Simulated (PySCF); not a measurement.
Predicted microwave data (PBE0-D3(BJ)/def2-SVP geometry optimisation, gas phase (PySCF 2.14.0)) for one isomer of C3H4FN:

| Quantity | Value |
| --- | --- |
| Rotational constants | A = 18266, B = 2802, C = 2430 MHz |
| Dipole components | \|μa\| = 1.15 D, \|μb\| = 0.25 D, \|μc\| = 0.00 D |
| Inertial defect | 0.00 u·Å² |
| κ | -0.95 |

**Question.** Which structure is it? (One computed conformer of each.)
A. `[CH2:1]=[N:2]/[CH:3]=[CH:4]/[F:5]` with C1–N2–C3–C4 180°
B. `[H]/[N:1]=[CH:2]/[CH:3]=[CH:4]\[F:5]` with N1–C2–C3–C4 -179°
C. `[N:1]#[C:2][CH2:3][CH2:4][F:5]` with C2–C3–C4–F5 180°

**Answer.** B. It is [H]/N=C/C=C\F, a near-prolate asymmetric top, point group Cs. The candidates at the same level (rigid rotor, commonest isotopes):

```
       SMILES  A (MHz)  B (MHz)  C (MHz)  μa (D)  μb (D)  μc (D)  Δ (u·Å²)  point group                        rotor
    C=N/C=C/F    39376     2321     2192    1.00    0.69    0.00      0.00           Cs  near-prolate asymmetric top
[H]/N=C/C=C\F    18266     2802     2430    1.15    0.25    0.00      0.00           Cs  near-prolate asymmetric top
       N#CCCF    27902     2283     2168    2.00    0.59    0.00     -6.39           Cs  near-prolate asymmetric top
```

`N#CCCF` has A 53 % too high; `C=N/C=C/F` has A 116 % too high. In the right answer the mirror of this Cs structure is the ab plane, so μc vanishes by symmetry (the 0.02 D computed is a residue). No structure here is proved a minimum.

Run times: 3 timed runs behind this (PBE0-D3(BJ)/def2-SVP geometry optimisation; inputs of 9 atoms) needed 7.3 to 13 s of wall time each, on one thread (processor not recorded).
